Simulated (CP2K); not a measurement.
**NaCl (SMILES [Na][Cl]) at 3 levels**

Wanted: a comparison of 3 runs (Pade/SZV-MOLOPT-SR-GTH, B3LYP/6-31G*, PBE0/TZV2P-MOLOPT-PBE0-GTH) of NaCl. 

Program for the calculation: CP2K 2026.2.

## (1) The molecule

The species is NaCl (2 atoms), meant as a singlet with charge 0. SMILES: `[Na][Cl]`. The coordinates come from a PBE0-D4/def2-TZVP relaxation.

Bond lengths: Na1–Cl2 2.358 Å.

## (2) A single-point energy at Pade/SZV-MOLOPT-SR-GTH (core potential) (run 1)

Contents of mol.inp:

```
&FORCE_EVAL
 METHOD QUICKSTEP
 &DFT
  BASIS_SET_FILE_NAME BASIS_MOLOPT
  POTENTIAL_FILE_NAME GTH_POTENTIALS
  ! Quickstep
  &QS
   METHOD GPW
   EPS_DEFAULT 1.0E-10
  &END QS
  ! real-space grids
  &MGRID
   CUTOFF 400
   REL_CUTOFF 50
   NGRIDS 4
  &END MGRID
  ! no periodic images
  &POISSON
   PERIODIC NONE
   POISSON_SOLVER WAVELET
  &END POISSON
  ! self-consistent field
  &SCF
   SCF_GUESS ATOMIC
   EPS_SCF 1.0E-06
   MAX_SCF 80
   ADDED_MOS 10
   &DIAGONALIZATION
    ALGORITHM STANDARD
   &END DIAGONALIZATION
   &MIXING
    METHOD DIRECT_P_MIXING
    ALPHA 0.4
   &END MIXING
  &END SCF
  &XC
   &XC_FUNCTIONAL PADE
   &END XC_FUNCTIONAL
  &END XC
  ! extra output
  &PRINT
   &MOMENTS
    PERIODIC F
    REFERENCE COM
    MAX_MOMENT 1
   &END MOMENTS
   &MO ON
    ENERGIES T
    OCCUPATION_NUMBERS T
    NDIGITS 6
    &EACH
     QS_SCF 0
    &END EACH
    ADD_LAST NUMERIC
   &END MO
   &HIRSHFELD OFF
   &END HIRSHFELD
  &END PRINT
 &END DFT
 &SUBSYS
  &CELL
   ABC 14.4 14.4 14.4
   PERIODIC NONE
  &END CELL
  &COORD
   UNIT bohr
   Na    -1.8700730     0.5746657    -0.9769884
   Cl     1.9258199    -0.6882383     0.9845473
  &END COORD
  &TOPOLOGY
   &CENTER_COORDINATES
   &END CENTER_COORDINATES
  &END TOPOLOGY
  &KIND Na
   BASIS_SET SZV-MOLOPT-SR-GTH-q9
   POTENTIAL GTH-PADE-q9
  &END KIND
  &KIND Cl
   BASIS_SET SZV-MOLOPT-SR-GTH-q7
   POTENTIAL GTH-PADE-q7
  &END KIND
 &END SUBSYS
&END FORCE_EVAL

&GLOBAL
 PROJECT mol
 RUN_TYPE ENERGY
 PRINT_LEVEL MEDIUM
&END GLOBAL
```

On the command line:

```bash
$ OMP_NUM_THREADS=1 cp2k.psmp -i mol.inp -o mol.out
```

Log:

```text
CP2K| version string:                                       CP2K version 2026.2
[...]
 GLOBAL| Method name                                                        CP2K
[...]
 GLOBAL| Run type                                                         ENERGY
[...]
 *** WARNING in qs_environment.F:2210 :: More added MOs requested than     ***
 *** available. The full set of unoccupied MOs will be used. Use           ***
 *** 'ADDED_MOS -1' to always use all available MOs and to get rid of this ***
[...]
 DFT| Spin restricted Kohn-Sham (RKS) calculation                            RKS
 DFT| Multiplicity                                                             1
[...]
 DFT| Charge                                                                   0
[...]
 FUNCTIONAL| PADE:
 QS| Method:                                                                 GPW
[...]
 QS| Density cutoff [a.u.]:                                                200.0
[...]
 QS| Relative density cutoff [a.u.]:                                        25.0
[...]
                             - Atoms:                                          2
[...]
                             - Spherical basis functions:                      9
[...]
 Number of electrons:                                                         16
[...]
     1 P_Mix/Diag. 0.40E+00    3.6     0.97953517       -62.6249811810 -6.26E+01
[...]
    11 DIIS/Diag.  0.17E-06    2.8     0.00000018       -62.6687321366 -3.12E-11
  *** SCF run converged in    11 steps ***
[...]
  Overlap energy of the core charge distribution:               0.00000000000000
  Self energy of the core charge distribution:               -160.65642409561110
  Core Hamiltonian energy:                                     42.07243204441316
  Hartree energy:                                              65.81618373745142
  Exchange-correlation energy:                                 -9.90092382285806
  Total energy:                                               -62.66873213660458
[...]
                     Mulliken Population Analysis
 #  Atom  Element  Kind  Atomic population                           Net charge
       1     Na       1          8.420753                              0.579247
       2     Cl       2          7.579247                             -0.579247
 # Total charge                             16.000000                 -0.000000
[...]
  Dipole moment [Debye]
    X= -0.5844172E+01 Y=  0.1944388E+01 Z= -0.3019994E+01  Total=      6.8596900
 ENERGY| Total FORCE_EVAL ( QS ) energy [hartree]            -62.668732136604575
[...]
```

Run time: 35 s. Hardware: 1 thread of Arm Neoverse V1, shared host; peak memory 1.7 GiB.

## (3) A single-point energy at B3LYP/6-31G(d) (spherical functions) (run 2)

Contents of run.inp:

```
&FORCE_EVAL
  METHOD Quickstep
  &DFT
    BASIS_SET_FILE_NAME ./6_31gs.basis
    POTENTIAL_FILE_NAME POTENTIAL
    CHARGE 0
    MULTIPLICITY 1
    &QS
      METHOD GAPW
      EPS_DEFAULT 1.0E-10
    &END QS
    &MGRID
      CUTOFF 280
      REL_CUTOFF 50
      NGRIDS 4
    &END MGRID
    &POISSON
      PERIODIC NONE
      POISSON_SOLVER WAVELET
    &END POISSON
    &SCF
      SCF_GUESS ATOMIC
      EPS_SCF 1.0E-07
      MAX_SCF 100
      ADDED_MOS 10
      &DIAGONALIZATION
        ALGORITHM STANDARD
      &END DIAGONALIZATION
      &MIXING
        METHOD DIRECT_P_MIXING
        ALPHA 0.4
      &END MIXING
    &END SCF
    &XC
      &XC_FUNCTIONAL
        &HYB_GGA_XC_B3LYP
        &END HYB_GGA_XC_B3LYP
      &END XC_FUNCTIONAL
      &HF
        FRACTION 0.2
        &SCREENING
          EPS_SCHWARZ 1.0E-10
          SCREEN_ON_INITIAL_P F
        &END SCREENING
        &INTERACTION_POTENTIAL
          POTENTIAL_TYPE COULOMB
        &END INTERACTION_POTENTIAL
        &MEMORY
          MAX_MEMORY 1050
        &END MEMORY
      &END HF
    &END XC
    &PRINT
      &MOMENTS
        PERIODIC F
        REFERENCE COM
        MAX_MOMENT 1
      &END MOMENTS
      &MO ON
        ENERGIES T
        OCCUPATION_NUMBERS T
        NDIGITS 6
        &EACH
          QS_SCF 0
        &END EACH
        ADD_LAST NUMERIC
      &END MO
      &LOWDIN ON
      &END LOWDIN
      &HIRSHFELD OFF
      &END HIRSHFELD
      &MO_MOLDEN ON
        NDIGITS 8
      &END MO_MOLDEN
    &END PRINT
  &END DFT
  &SUBSYS
    &CELL
      ABC [angstrom] 14.4 14.4 14.4
      PERIODIC NONE
    &END CELL
    &COORD
      Na     6.195650     7.534150     6.681000
      Cl     8.204350     6.865850     7.719000
    &END COORD
    &KIND Na
      BASIS_SET 6-31Gs
      POTENTIAL ALL
      LEBEDEV_GRID 194
      RADIAL_GRID 100
    &END KIND
    &KIND Cl
      BASIS_SET 6-31Gs
      POTENTIAL ALL
      LEBEDEV_GRID 194
      RADIAL_GRID 100
    &END KIND
  &END SUBSYS
&END FORCE_EVAL

&GLOBAL
  PROJECT run
  RUN_TYPE ENERGY
  PRINT_LEVEL MEDIUM
&END GLOBAL
```

On the command line:

```bash
$ OMP_NUM_THREADS=1 cp2k.psmp -i run.inp -o run.out
```

Log:

```text
CP2K| version string:                                       CP2K version 2026.2
[...]
 GLOBAL| Method name                                                        CP2K
[...]
 GLOBAL| Run type                                                         ENERGY
[...]
 DFT| Spin restricted Kohn-Sham (RKS) calculation                            RKS
 DFT| Multiplicity                                                             1
[...]
 DFT| Charge                                                                   0
[...]
 FUNCTIONAL| HYB_GGA_XC_B3LYP:
[...]
 QS| Method:                                                                GAPW
[...]
 QS| Density cutoff [a.u.]:                                                140.0
[...]
 QS| Relative density cutoff [a.u.]:                                        25.0
[...]
                             - Atoms:                                          2
[...]
                             - Spherical basis functions:                     36
[...]
 Number of electrons:                                                         28
[...]
     1 P_Mix/Diag. 0.40E+00    6.8     0.28286756      -622.4593094894 -6.22E+02
[...]
    12 DIIS/Diag.  0.15E-06    4.4     0.00000010      -622.5569902730  3.41E-13
  *** SCF run converged in    12 steps ***
[...]
  Overlap energy of the core charge distribution:               0.00000000000000
  Self energy of the core charge distribution:               -337.41734791938950
  Core Hamiltonian energy:                                   -292.48221645207298
  Hartree energy:                                              47.77847952690342
  Exchange-correlation energy:                                 -8.10871530897900
  Hartree-Fock Exchange energy:                                -8.32754326734573
[...]
                     Mulliken Population Analysis
 #  Atom  Element  Kind  Atomic population                           Net charge
       1     Na       1         10.441563                              0.558437
       2     Cl       2         17.558437                             -0.558437
 # Total charge                             28.000000                 -0.000000
[...]
  Dipole moment [Debye]
    X= -0.7326229E+01 Y=  0.2437523E+01 Z= -0.3785853E+01  Total=      8.5992930
 ENERGY| Total FORCE_EVAL ( QS ) energy [hartree]           -622.556990272997268
[...]
```

Wall time 57 s (1 thread of Arm Neoverse V1, shared host); peak memory 1.3 GiB.

## (4) A single-point energy at PBE0/TZV2P-MOLOPT-PBE0-GTH (core potential) (run 3)

Contents of molecule.inp:

```
&GLOBAL
    PROJECT_NAME molecule
    RUN_TYPE ENERGY
    PRINT_LEVEL MEDIUM
&END GLOBAL

&FORCE_EVAL
    METHOD QS
    &DFT
        BASIS_SET_FILE_NAME BASIS_MOLOPT_UZH
        BASIS_SET_FILE_NAME BASIS_ADMM_UZH
        POTENTIAL_FILE_NAME POTENTIAL_UZH
        CHARGE 0
        MULTIPLICITY 1
        &QS
            METHOD GPW
            EPS_DEFAULT 1.0E-10
        &END QS
        &MGRID
            CUTOFF 400
            REL_CUTOFF 50
            NGRIDS 4
        &END MGRID
        &POISSON
            PERIODIC NONE
            POISSON_SOLVER WAVELET
        &END POISSON
        &SCF
            SCF_GUESS ATOMIC
            EPS_SCF 1.0E-06
            MAX_SCF 30
            &OT ON
                MINIMIZER CG
                PRECONDITIONER FULL_SINGLE_INVERSE
            &END OT
            &OUTER_SCF
                EPS_SCF 1.0E-06
                MAX_SCF 10
            &END OUTER_SCF
        &END SCF
        &XC
            &XC_FUNCTIONAL
                &PBE
                    SCALE_X 0.75
                    SCALE_C 1.0
                &END PBE
            &END XC_FUNCTIONAL
            &HF
                FRACTION 0.25
                &SCREENING
                    EPS_SCHWARZ 1.0E-09
                    SCREEN_ON_INITIAL_P F
                &END SCREENING
                &INTERACTION_POTENTIAL
                    POTENTIAL_TYPE COULOMB
                &END INTERACTION_POTENTIAL
                &MEMORY
                    MAX_MEMORY 1050
                &END MEMORY
            &END HF
        &END XC
        &AUXILIARY_DENSITY_MATRIX_METHOD
            ADMM_TYPE ADMMS
            EXCH_CORRECTION_FUNC PBEX
        &END AUXILIARY_DENSITY_MATRIX_METHOD
        &PRINT
            &MOMENTS
                PERIODIC F
                REFERENCE COM
                MAX_MOMENT 1
            &END MOMENTS
            &MO_CUBES
                NLUMO 3
                NHOMO -1
                WRITE_CUBE F
            &END MO_CUBES
            &HIRSHFELD OFF
            &END HIRSHFELD
        &END PRINT
    &END DFT
    &SUBSYS
        &CELL
            ABC [angstrom] 14.4 14.4 14.4
            PERIODIC NONE
        &END CELL
        &COORD
            Na    -0.989600     0.304100    -0.517000
            Cl     1.019100    -0.364200     0.521000
        &END COORD
        &TOPOLOGY
            &CENTER_COORDINATES
            &END CENTER_COORDINATES
        &END TOPOLOGY
        &KIND Na
            BASIS_SET ORB TZV2P-MOLOPT-PBE0-GTH-q9
            BASIS_SET AUX_FIT admm-tzp-q9
            POTENTIAL GTH-PBE0-q9
        &END KIND
        &KIND Cl
            BASIS_SET ORB TZV2P-MOLOPT-PBE0-GTH-q7
            BASIS_SET AUX_FIT admm-tzp-q7
            POTENTIAL GTH-PBE0-q7
        &END KIND
    &END SUBSYS
&END FORCE_EVAL
```

On the command line:

```bash
$ OMP_NUM_THREADS=1 cp2k.psmp -i molecule.inp -o molecule.out
```

Log:

```text
CP2K| version string:                                       CP2K version 2026.2
[...]
 GLOBAL| Method name                                                        CP2K
[...]
 GLOBAL| Run type                                                         ENERGY
[...]
 DFT| Spin restricted Kohn-Sham (RKS) calculation                            RKS
 DFT| Multiplicity                                                             1
[...]
 DFT| Charge                                                                   0
[...]
 FUNCTIONAL| PBE:
 QS| Method:                                                                 GPW
[...]
 QS| Density cutoff [a.u.]:                                                200.0
[...]
 QS| Relative density cutoff [a.u.]:                                        25.0
[...]
                             - Atoms:                                          2
[...]
                             - Spherical basis functions:                     47
[...]
 Number of electrons:                                                         16
[...]
     1 OT CG       0.80E-01   10.8     0.16643367       -62.7593672150 -6.28E+01
[...]
    30 OT CG       0.39E-01    8.6     0.00000050       -63.0898583072 -1.08E-11
  *** SCF run converged in    30 steps ***
[...]
  Overlap energy of the core charge distribution:               0.00000000000000
  Self energy of the core charge distribution:               -138.06573612081644
  Core Hamiltonian energy:                                     40.12478960518855
  Hartree energy:                                              45.08805713434658
  Exchange-correlation energy:                                 -7.82788606126001
  Hartree-Fock Exchange energy:                                -2.40908286469780
  Total energy:                                               -63.08985830723913
[...]
                     Mulliken Population Analysis
 #  Atom  Element  Kind  Atomic population                           Net charge
       1     Na       1          8.257843                              0.742157
       2     Cl       2          7.742157                             -0.742157
 # Total charge                             16.000000                 -0.000000
[...]
  Dipole moment [Debye]
    X= -0.7547994E+01 Y=  0.2513922E+01 Z= -0.3902818E+01  Total=      8.8613768
[...]
 HOMO - LUMO gap [eV] :    4.789857
 ENERGY| Total FORCE_EVAL ( QS ) energy [hartree]            -63.089858307239133
[...]
```

It took 7.3 min on 1 thread of Arm Neoverse V1, shared host; peak memory 2.3 GiB.

## (5) Overview of the runs

```
run                                        level  core potential  scheme  energy (Eh)  dipole moment (D)  HOMO energy (eV)  LUMO energy (eV)  wall time
  1      Pade/SZV-MOLOPT-SR-GTH (core potential)        GTH-PADE     GPW   -62.668732               6.86             -3.42             -1.61       35 s
  2           B3LYP/6-31G* (spherical functions)            none    GAPW  -622.556990               8.60             -6.11             -2.06       57 s
  3  PBE0/TZV2P-MOLOPT-PBE0-GTH (core potential)        GTH-PBE0     GPW   -63.089858               8.86             -6.47             -1.68    7.3 min
```

## (6) What came out

| quantity | value |
| --- | --- |
| run 3: total energy | -63.08986 Eh |
| run 3: dipole moment | 8.86 D |
| run 3: HOMO energy | -6.47 eV |
| run 3: LUMO energy | -1.68 eV |
| run 3: HOMO–LUMO gap | 4.79 eV |

**Reading.** The dipole moment (its size) runs from 6.86 D (Pade/SZV-MOLOPT-SR-GTH) to 8.86 D (PBE0/TZV2P-MOLOPT-PBE0-GTH). The two ends differ in method and basis. The HOMO–LUMO gap runs from 1.81 eV (Pade/SZV-MOLOPT-SR-GTH) to 4.79 eV (PBE0/TZV2P-MOLOPT-PBE0-GTH). Totals of different functionals can't be ranked against each other. Some runs of one species differ in core potentials or relativity; totals across that change don't compare. In run 1 the basis is minimal, so the values are rough. All runs together took 8.9 min, the longest 7.3 min.
